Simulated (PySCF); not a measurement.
Bonding in lactonitrile

Lactonitrile, C3H5NO.
Atom-mapped SMILES: `[CH3:1][C@H:2]([OH:3])[C:4]#[N:5]` (hydrogens: H6, H7, H8 on C1; H9 on C2; H10 on O3)

Structure used (PBE0-D3(BJ)/def2-SVP), in Å, numbered top down from 1:
```xyz
10
C3H5NO angstrom
C     -1.062   -0.271   -0.123
C      0.333   -0.036    0.442
O      0.540    1.278    0.869
C      1.365   -0.453   -0.533
N      2.166   -0.743   -1.316
H     -1.217    0.326   -1.035
H     -1.807    0.029    0.627
H     -1.218   -1.329   -0.379
H      0.474   -0.667    1.335
H      0.427    1.866    0.112
```

Bond orders from the PBE0/pcSseg-1 density (PySCF). Geometry: PBE0-D3(BJ)/def2-SVP, one conformer, isolated molecule.

**Question.** How far do the computed orders between heavy atoms stray from the drawn ones?

**Answer.** The largest departure is 0.071, at C2–C4 (drawn single, 0.929).

**Question.** Give the Mayer order of every bond between heavy atoms, beside its length.

**Answer.** 
```csv
bond,drawn as,length (Å),Mayer order
C1–C2,single,1.523,1.026
C2–O3,single,1.398,0.955
C2–C4,single,1.479,0.929
C4–N5,triple,1.157,3.042
```

Bonds between the same two heavy elements. C–C: lowest C2–C4 (0.929, 1.479 Å), highest C1–C2 (1.026, 1.523 Å); in 1 of the 1 pairs the longer bond (by over 0.003 Å) has the higher order (by 0.02 or more).

**Question.** And the bonds to hydrogen?

**Answer.** C–H: 0.92 to 0.96 (4 bonds); H–O: 0.95 (1 bond).

**Question.** Sum the orders of all bonds at each heavy atom with more than one neighbour and set the sums beside the valence in the SMILES.

**Answer.** C1 3.892 (drawn 4), C2 3.825 (drawn 4), O3 1.905 (drawn 2), C4 3.971 (drawn 4). Orders between atoms that aren't bonded are not in these sums.

For a closed shell the Mayer order of atoms A and B is Σ (PS)μν (PS)νμ over the basis functions μ on A and ν on B, with P the density and S the overlap matrix.

Run time: the PBE0/pcSseg-1 NMR shielding run behind this (10 atoms in its input) needed 9.8 s on one thread of Arm Neoverse V1, with a peak memory of 0.52 GiB. The host was shared with other jobs.
